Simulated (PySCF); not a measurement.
Structure with atom numbers: `[CH2:1]=[C:2]1[CH2:3][C@@H:4]1[F:5]` (H(Xn): hydrogen on atom n). Ha(C1) is cis to C3; Ha(C3) is cis to F5 on the ring; Hb(C1) is trans to C3; Hb(C3) is trans to F5 on the ring.

- B3LYP/pcJ-1 coupling constants (spin–dipole term only in couplings to heteroatoms)
- shieldings: GIAO PBE0/pcSseg-1
- coordinates at the GFN2-xTB level
- run in PySCF
- no relativistic terms, one computed conformer, in vacuum

References, each an isolated molecule treated in the same way: 1H (31.72 ppm) vs TMS.

The spectrum was simulated from the full spin Hamiltonian at 700 MHz with 1.2 Hz Lorentzian lines, from shifts rounded to 0.01 ppm and J to 0.1 Hz, couplings under 1 Hz left out.

Question: List the maxima of its 1H spectrum with integrals.

Answer: 
Maxima in ppm (height), grouped by integral:
1H: 6.377 (57), 6.375 (62), 6.371 (95), 6.369 (95), 6.365 (62), 6.363 (57)
1H: 6.077 (36), 6.075 (59), 6.072 (85), 6.070 (100), 6.068 (85), 6.066 (60), 6.063 (36)
1H: 5.030 (29), 5.027 (39), 5.027 (39), 5.024 (29), 5.019 (30), 5.016 (40), 5.016 (40), 5.013 (29), 4.927 (29), 4.924 (39), 4.924 (39), 4.921 (29), 4.916 (30), 4.913 (40), 4.913 (40), 4.910 (29)
1H: 1.618 (12), 1.614 (16), 1.613 (19), 1.612 (19), 1.609 (19), 1.608 (19), 1.607 (17), 1.603 (14), 1.600 (15), 1.596 (30), 1.594 (26), 1.591 (42), 1.587 (29), 1.586 (30), 1.585 (31), 1.581 (17), 1.578 (17), 1.574 (20), 1.573 (23), 1.572 (23), 1.569 (23), 1.568 (23), 1.567 (19), 1.563 (15)
1H: 1.381 (28), 1.376 (42), 1.371 (37), 1.370 (37), 1.365 (42), 1.365 (42), 1.360 (35), 1.359 (32), 1.354 (35), 1.349 (30), 1.348 (30), 1.343 (34), 1.338 (23)

Question: Summarise it as multiplets with assignments.

Answer: 1H NMR (700 MHz, computed): δ 6.37 (td, J = 4.0, 1.6 Hz, 1H, Hb(C1)), 6.07 (tdd, J = 3.2, 1.7, 1.3 Hz, 1H, Ha(C1)), 4.97 (m, 1H, H(C4)), 1.59 (m, 1H, Ha(C3)), 1.36 (m, 1H, Hb(C3)). These are first-order names; overlap and second-order distortion can hide them in the list.

Multiplet labels drop couplings under 1 Hz and merge nearly equal ones. Unscaled 3J(H,H) at this level run about 10 % above measured values.

Wall-clock times with 10 atoms in the input: PBE0/pcSseg-1 NMR shielding, 16 s; B3LYP/pcJ-1 indirect spin-spin coupling, 26 s. They ran on one thread of Arm Neoverse N1. Each time covers all that its run computed. The hosts were shared, so the times are rough.
